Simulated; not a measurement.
# Relaxing Ag₂O₃

Computed with DFT PBE, scalar-relativistic, plane waves, PAW. Cutoff 420 eV, Γ-centred k mesh, Gaussian smearing, collinear spin, first started from parallel moments.

Ag₂O₃ was placed on the tetradymite structure type (R-3m, No. 166), with Ag in place of Bi, O in place of Te, at a guessed volume.

```xyz
5
Lattice="1.6448 0.9496 7.6244 -1.6448 0.9496 7.6244 0.0000 -1.8992 7.6244" Properties=species:S:1:pos:R:3 pbc="T T T"
Ag    0.0000    0.0000    9.1492
Ag    0.0000    0.0000   13.7239
O     0.0000    0.0000    0.0000
O     0.0000    0.0000    4.7919
O     0.0000    0.0000   18.0812
```

Cell and atoms relax at zero pressure; the relaxation can't lower the symmetry of the start. After a coarse first stage the cell is made exact in the group found at 0.06 Å.

The zero of energy is the elements' standard structures at the same level (O₂ as a molecule); no fitted shifts are applied.

Problem. What does it relax into?

Solution. It keeps R-3m (No. 166). The result has the tetradymite structure. Conventional cell: a = 3.330 Å, c = 19.893 Å. Ag is coordinated by 3 O at 2.12 Å and 3 O at 2.34 Å; O on Wyckoff site a (1 atom of the primitive cell) is coordinated by 6 Ag at 2.34 Å; O on Wyckoff site c (2 atoms of the primitive cell) has 3 Ag at 2.12 Å.

```cif
data_structure
_symmetry_space_group_name_H-M 'R-3m:H'
_symmetry_Int_Tables_number 166
_cell_length_a 3.3304
_cell_length_b 3.3304
_cell_length_c 19.8934
_cell_angle_alpha 90.000
_cell_angle_beta 90.000
_cell_angle_gamma 120.000
_cell_volume 191.08
loop_
_atom_site_label
_atom_site_type_symbol
_atom_site_symmetry_multiplicity
_atom_site_Wyckoff_symbol
_atom_site_fract_x
_atom_site_fract_y
_atom_site_fract_z
_atom_site_occupancy
Ag1 Ag 6 c 0.66667 0.33333 0.73340 1
O1 O 3 a 0.00000 0.00000 0.00000 1
O2 O 6 c 0.33333 0.66667 0.88833 1
```

Problem. What are its volume, energy, gap and moment?

Solution. The volume per atom is 12.74 Å³, the density is 6.88 g/cm³ and the energy over the elements is 0.31 eV/atom. The gap on the 12×12×12 mesh is 0 eV (a metal), the net moment per atom is 0.12 μB and the largest site moment is 0.19 μB.

The final run used a 12×12×12 mesh on its 5-atom cell and 0.10 eV smearing. The k mesh leaves about 4 meV/atom of noise in metals. Symmetry constrained the relaxation, so the result can be a saddle point.

Cost: 3 runs of about 12 core-minutes in all, on Arm Neoverse V1 (shared hosts).